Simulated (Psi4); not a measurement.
# CH2AlN (SMILES N#[C][AlH2]): M06-L/def2-SVP (sweep point 4)

Aim: the vertical electron affinity of CH2AlN at M06-L/def2-SVP (sweep point 4), from 2 runs. Input form: a Python script.

The calculation is run with Psi4 1.11.

### Step 1. Starting point

CH2AlN has 5 atoms, charge 0, and is taken as a singlet. SMILES: `N#[C][AlH2]`. The coordinates come from a PBE0-D4/def2-TZVP relaxation.

Bond lengths: N1–C2 1.154 Å, C2–Al3 1.938 Å, Al3–H4 1.573 Å, Al3–H5 1.572 Å. Angles: N1–C2–Al3 180.0°, C2–Al3–H4 117.0°, C2–Al3–H5 117.0°, H4–Al3–H5 126.1°.

### Step 2. The energy at M06-L/def2-SVP (sweep point 4)

Input file run.py:

```python
import psi4

psi4.set_memory(1600000000)
psi4.set_num_threads(1)
psi4.core.set_output_file('output.dat', False)

molecule = psi4.geometry("""
0 1
N      1.382300    -1.346000     1.394200
C      0.714200    -0.698000     0.711800
Al    -0.407200     0.390000    -0.434600
H     -1.629700    -0.322900    -1.120200
H     -0.009700     1.903200    -0.592600
units angstrom
symmetry c1
""")

psi4.set_options({
    'puream': True,
    'scf_type': 'pk',
    'dft_radial_points': 99,
    'dft_spherical_points': 590,
})

e, wfn = psi4.energy("m06-l/def2-SVP", molecule=molecule, return_wfn=True)
print('E =', round(e, 9))
for k, v in sorted(psi4.core.scalar_variables().items()):
    print(f'{k:45s} {v:18.10f}')
```

Launch:

```console
$ python run.py
```

output.dat:

```text
[...]
  Running in c1 symmetry.
[...]
  Nuclear repulsion =   69.014155576228063
[...]
  Multiplicity = 1
[...]
  Nalpha       = 14
  Nbeta        = 14
[...]
    Number of basis functions: 56
[...]
   @RKS iter   1:  -336.16313317286568   -5.61482e-01   8.36960e-03 DIIS/ADIIS
[...]
   @RKS iter   8:  -336.29929634380409   -2.62125e-08   5.24715e-07 DIIS
[...]
    Orbital Energies [Eh]
    ---------------------
    Doubly Occupied:
       1A    -55.784955     2A    -14.187708     3A    -10.070502
       4A     -4.142271     5A     -2.656284     6A     -2.647578
       7A     -2.644585     8A     -0.850151     9A     -0.479991
      10A     -0.368841    11A     -0.329937    12A     -0.325667
      13A     -0.309414    14A     -0.301659
[...]
  @RKS Final Energy:  -336.29929634380409
   => Energetics <=
    Nuclear Repulsion Energy =             69.0141555762280632
    One-Electron Energy =                -600.1381590382723061
    Two-Electron Energy =                 226.4694524456572822
    DFT Exchange-Correlation Energy =     -31.6447453274171053
    Empirical Dispersion Energy =           0.0000000000000000
    VV10 Nonlocal Energy =                  0.0000000000000000
    Total Energy =                       -336.2992963438040874
[...]
 Multipole Moments:
 ------------------------------------------------------------------------------------
     Multipole            Electronic (a.u.)      Nuclear  (a.u.)        Total (a.u.)
 ------------------------------------------------------------------------------------
 L = 1.  Multiply by 2.5417464519 to convert [e a0] to [Debye]
 Dipole X            :          0.6905385           -1.4258200           -0.7352815
 Dipole Y            :         -0.6697866            1.3831863            0.7133997
 Dipole Z            :          0.7063971           -1.4576532           -0.7512561
 Magnitude           :                                                    1.2704188
[...]
```

On the terminal:

```text
E = -336.299296344
CURRENT ENERGY                                   -336.2992963438
CURRENT REFERENCE ENERGY                         -336.2992963438
DD SOLVATION ENERGY                                 0.0000000000
DFT FUNCTIONAL TOTAL ENERGY                      -336.2992963438
DFT TOTAL ENERGY                                 -336.2992963438
DFT VV10 ENERGY                                     0.0000000000
DFT XC ENERGY                                     -31.6447453274
GRID ELECTRONS ALPHA                               14.0000000518
GRID ELECTRONS BETA                                14.0000000518
GRID ELECTRONS TOTAL                               28.0000001037
NUCLEAR REPULSION ENERGY                           69.0141555762
ONE-ELECTRON ENERGY                              -600.1381590383
PCM POLARIZATION ENERGY                             0.0000000000
PE ENERGY                                           0.0000000000
SCF ITERATION ENERGY                             -336.2992963438
SCF ITERATIONS                                      8.0000000000
SCF TOTAL ENERGY                                 -336.2992963438
TWO-ELECTRON ENERGY                               226.4694524457
XC GRID RADIAL POINTS                              99.0000000000
XC GRID SPHERICAL POINTS                          590.0000000000
XC GRID TOTAL POINTS                           280156.0000000000
```

It took 12 s on 1 thread of AMD EPYC 7R43 (Zen 3), shared host; peak memory 1.2 GiB.

### Step 3. The doublet anion, same level

Input file calc.py:

```python
import psi4

psi4.set_memory('1600 MB')
psi4.set_num_threads(1)
psi4.set_output_file('ch2aln.out', False)

m = psi4.geometry("""
-1 2
N      1.382300    -1.346000     1.394200
C      0.714200    -0.698000     0.711800
Al    -0.407200     0.390000    -0.434600
H     -1.629700    -0.322900    -1.120200
H     -0.009700     1.903200    -0.592600
symmetry c1
""")

options = {'basis': 'def2-SVP', 'reference': 'uks', 'puream': True, 'scf_type': 'pk', 'dft_radial_points': 99, 'dft_spherical_points': 590, 'maxiter': 150}
psi4.set_options(options)

e_tot, wfn = psi4.energy('m06-l', return_wfn=True)
print(f'total energy {e_tot:.8f} hartree = {e_tot * 27.211386:.5f} eV')
for k, v in sorted(psi4.core.scalar_variables().items()):
    print(f'{k:45s} {v:18.10f}')
```

Launch:

```console
$ python calc.py
```

ch2aln.out:

```text
[...]
  Running in c1 symmetry.
[...]
  Nuclear repulsion =   69.014155576228063
[...]
  Multiplicity = 2
[...]
  Nalpha       = 15
  Nbeta        = 14
[...]
    Number of basis functions: 56
[...]
   @UKS iter   1:  -335.98881211074729   -3.87161e-01   1.21239e-02 DIIS/ADIIS
[...]
   @UKS iter  11:  -336.32312061047219   -2.62625e-08   4.76015e-07 DIIS
[...]
   @S^2 Observed:                7.581699101E-01
[...]
    Orbital Energies [Eh]
    ---------------------
    Alpha Occupied:
       1A    -55.524736     2A    -13.971761     3A     -9.866094
       4A     -3.885421     5A     -2.395797     6A     -2.392303
       7A     -2.390169     8A     -0.646263     9A     -0.262048
      10A     -0.161493    11A     -0.126357    12A     -0.126331
      13A     -0.108129    14A     -0.092206    15A      0.064917
    Alpha Virtual:
      16A      0.175406    17A      0.192216    18A      0.216307
      19A      0.219147    20A      0.271960    21A      0.334045
      22A      0.425779    23A      0.462073    24A      0.493951
      25A      0.585518    26A      0.636968    27A      0.650173
[...]
  @UKS Final Energy:  -336.32312061047219
   => Energetics <=
    Nuclear Repulsion Energy =             69.0141555762280632
    One-Electron Energy =                -606.4757256832174335
    Two-Electron Energy =                 232.9943279690537281
    DFT Exchange-Correlation Energy =     -31.8558784725365634
    Empirical Dispersion Energy =           0.0000000000000000
    VV10 Nonlocal Energy =                  0.0000000000000000
    Total Energy =                       -336.3231206104721878
[...]
 Multipole Moments:
 ------------------------------------------------------------------------------------
     Multipole            Electronic (a.u.)      Nuclear  (a.u.)        Total (a.u.)
 ------------------------------------------------------------------------------------
 L = 1.  Multiply by 2.5417464519 to convert [e a0] to [Debye]
 Dipole X            :          1.5483113           -1.4258200            0.1224913
 Dipole Y            :         -1.5018894            1.3831863           -0.1187031
 Dipole Z            :          1.5828579           -1.4576532            0.1252047
 Magnitude           :                                                    0.2115910
[...]
```

Standard output:

```text
total energy -336.32312061 hartree = -9151.81826 eV
CURRENT ENERGY                                   -336.3231206105
CURRENT REFERENCE ENERGY                         -336.3231206105
DD SOLVATION ENERGY                                 0.0000000000
DFT FUNCTIONAL TOTAL ENERGY                      -336.3231206105
DFT TOTAL ENERGY                                 -336.3231206105
DFT VV10 ENERGY                                     0.0000000000
DFT XC ENERGY                                     -31.8558784725
GRID ELECTRONS ALPHA                               14.9999998962
GRID ELECTRONS BETA                                14.0000000504
GRID ELECTRONS TOTAL                               28.9999999467
NUCLEAR REPULSION ENERGY                           69.0141555762
ONE-ELECTRON ENERGY                              -606.4757256832
PCM POLARIZATION ENERGY                             0.0000000000
PE ENERGY                                           0.0000000000
SCF ITERATION ENERGY                             -336.3231206105
SCF ITERATIONS                                     11.0000000000
SCF TOTAL ENERGY                                 -336.3231206105
TWO-ELECTRON ENERGY                               232.9943279691
XC GRID RADIAL POINTS                              99.0000000000
XC GRID SPHERICAL POINTS                          590.0000000000
XC GRID TOTAL POINTS                           280156.0000000000
```

Run time: 24 s. Hardware: 1 thread of AMD EPYC 7R43 (Zen 3), shared host; peak memory 1.2 GiB.

### Step 4. Results

Level: M06-L/def2-SVP (sweep point 4).

| quantity | value |
| --- | --- |
| singlet CH2AlN: total energy | -336.29930 Eh |
| singlet CH2AlN: dipole moment | 3.23 D |
| singlet CH2AlN: HOMO energy | -8.21 eV |
| singlet CH2AlN: LUMO energy | -2.86 eV |
| singlet CH2AlN: HOMO–LUMO gap | 5.35 eV |
| doublet anion: total energy | -336.32312 Eh |
| doublet anion: HOMO energy (highest over α and β) | 1.77 eV |
| doublet anion: LUMO energy (lowest over α and β) | 2.91 eV |
| doublet anion: ⟨S²⟩ | 0.758 |
| vertical electron affinity (to the doublet anion) | 0.648 eV |

At fixed nuclei the extra electron is bound by 0.65 eV (14.9 kcal/mol). The basis has no diffuse functions, so the error can be as large as this value. The HOMO (doublet anion) lies at positive energy, 1.77 eV, as semi-local functionals often give for anions; only total energies tell whether the electron is bound.
